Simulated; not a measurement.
The input, for the program:

```yaml
crystal:
  periodic: [false, false, false]
  atoms:
    - {symbol: Ge, position_ang: [0.000000, 0.000000, 0.000000]}
    - {symbol: Be, position_ang: [0.000000, 0.000000, 3.504000]}
basis:
  gaussian: {orbitals: STO-3G}
magnetization: {spin_polarized: false, initial_magnetization: 2}
correlation: {active_space: {window: {electrons: 16, orbitals: 10}}}
scf: {lower_state_search: off}
```

```sh
$ dft run in.yaml --threads 1 --pin off --events-out ev --progress --plain --max-ram 2393MiB
```

The program prints:

```
these checks for a lower state are left out or cut short: stability, starts, cluster_reference, orbital_swaps, neighbouring_geometries, increment
230 factors; integrals over basis functions are off by at most 9.5e-5 eV
mean field evaluation 1: about -56218.2453 eV, gradient 3.0e0 eV
mean field evaluation 2: about -56218.2502 eV, gradient 3.0e0 eV
mean field evaluation 4: about -56218.5383 eV, gradient 2.2e-1 eV
mean field evaluation 8: about -56218.5395 eV, gradient 3.1e-6 eV
mean field -56218.53951865 eV, -2065.9932210155 hartree, gradient 6.3e-7 eV, S^2 2.000000; 0 other end points of the search recorded, 0 dependent functions left out
reference -56218.53951865 eV, -2065.9932210155 hartree; 19, 17 occupied and 4, 6 virtual orbitals, 230 factors
state -56218.90394982 eV, -2066.0066136143 hartree
Total energy: -56218.90394982 eV, -2066.0066136143 hartree
Checks for a lower state left out: stability, starts, cluster_reference, orbital_swaps, neighbouring_geometries, increment
```

Natural occupations: 2.0000 2.0000 2.0000 1.9999 1.9999 1.9999 1.9623 1.0001 1.0001 0.0379.

Ran on 1 thread of Arm Neoverse V1, shared host: 2.4 s wall, 0.09 GiB peak host memory.
